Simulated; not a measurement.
# How the elastic constant C44 of zinc-blende CdS (metastable phase) moves with the method

No measured value is used here.

| level (code) | value (GPa) | cell (Å³/atom) |
|---|---|---|
| LDA | 27.8 | 23.85 |
| PBE | 25.8 | 26.02 |
| PBEsol | 26.3 | 24.69 |
| r²SCAN | 25.8 | 25.38 |

Each level is taken at its own relaxed cell. Cutoffs differ between the levels. The program's density-functional and Hartree–Fock values are scalar-relativistic unless marked +SOC, with PAW data made under PBE.

The program is a first-principles code.
